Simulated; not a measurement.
# Al₂H₂ (triplet): inputs that go wrong at distance Al1–H3 = 2.499 Å

2 inputs are run for Al₂H₂ (triplet) as typed; the log has to tell whether the result can be used and what must change.

The runs use an electronic-structure code, Gaussian basis; the settings change from run to run.

15 further runs of the same task are left out: 9 that didn't finish, 6 set aside as unsound or not needed.

## (1) What is computed

The geometry derives from a PBE0/def2-TZVP stationary point (not a proven minimum). One bond is set to the value named and the two fragments are kept rigid.

4 atoms, charge 0, spin multiplicity 3.

Atoms are counted from 1 here; the program's logs count them from 0.

Bond lengths: Al1–Al2 2.300 Å, Al2–H4 1.575 Å. Angles: Al1–Al2–H4 180.0°.

## (2) Attempt 1

The input, in.yaml:

```yaml
crystal:
  periodic: [false, false, false]
  atoms:
    - {symbol: Al, position_ang: [0.000000, 0.000000, 0.918892]}
    - {symbol: Al, position_ang: [0.000000, 0.000000, -1.381120]}
    - {symbol: H, position_ang: [0.000000, 0.000000, 3.417892]}
    - {symbol: H, position_ang: [0.000000, 0.000000, -2.955663]}
basis:
  gaussian: {orbitals: 6-31G}
magnetization: {spin_polarized: false, initial_magnetization: 2}
correlation: {active_space: {window: {electrons: 2, orbitals: 4}, fixed_orbitals: true, states: [{multiplicity: 3, weights: [1, 1, 0.5]}], root: 1}}
symmetry: c1
```

The run is started by

```bash
> dft run in.yaml --threads 1 --pin off --events-out ev --progress --plain --max-ram 2393MiB
```

The log of the run:

```text
Error: YAML parse error: error: line 12 column 1: unknown field `symmetry`, expected one of crystal, accuracy, basis, kpoints, hamiltonian, magnetization, projection, total_charge, correlation, batch, efield, external_charges, scf, relax, neb, saddle, md, ramp, phonons, dielectric, real_time, elastic, magnetic_configurations, gw, evaluate, workflow, output, checkpoint, execution
  --> <input>:12:1
   |
10 | magnetization: {spin_polarized: false, initial_magnetization: 2}
11 | correlation: {active_space: {window: {electrons: 2, orbitals: 4},…
12 | symmetry: c1
   | ^ unknown field `symmetry`, expected one of crystal, accuracy, basis, kpoints, hamiltonian, magnetization, projection, total_charge, correlation, batch, efield, external_charges, scf, relax, neb, saddle, md, ramp, phonons, dielectric, real_time, elastic, magnetic_configurations, gw, evaluate, workflow, output, checkpoint, execution
```

Run time: 0.03 s. Hardware: 1 thread of Arm Neoverse V2, shared host.

Diagnosis: The run was refused. The input holds a key that the program doesn't read here. Cure: remove it or spell it as the reference does.

## (3) Attempt 2

The input, in.yaml:

```yaml
crystal:
  periodic: [false, false, false]
  atoms:
    - {symbol: Al, position_ang: [0.000000, 0.000000, 0.918892]}
    - {symbol: Al, position_ang: [0.000000, 0.000000, -1.381120]}
    - {symbol: H, position_ang: [0.000000, 0.000000, 3.417892]}
    - {symbol: H, position_ang: [0.000000, 0.000000, -2.955663]}
basis:
  gaussian: {orbitals: STO-3G}
magnetization: {spin_polarized: false, initial_magnetization: 2}
correlation: {method: sc_nevpt2, electrons: outside_noble_gas, active_space: {window: {electrons: 4, orbitals: 4}, states: [{multiplicity: 3, weights: [1, 1]}], root: 5}}
scf: {omitted_lower_state_checks: [cluster_reference]}
```

The command is unchanged.

The log of the run:

```text
Error: the active space averages no state 5, counted from zero
```

It took 0.03 s on 1 thread of Arm Neoverse V2, shared host.

Diagnosis: The run was refused. The root asked for lies beyond the states averaged. Cure: average more states or name a lower root.

## (4) Summary

| attempt | level | ended | cause | time |
| --- | --- | --- | --- | --- |
| 1 | CASCI(2,4)/6-31G | refused | the input holds a key that the program doesn't read here | 0.03 s |
| 2 | NEVPT2(4,4)/STO-3G | refused | the root asked for lies beyond the states averaged | 0.03 s |

2 refused.
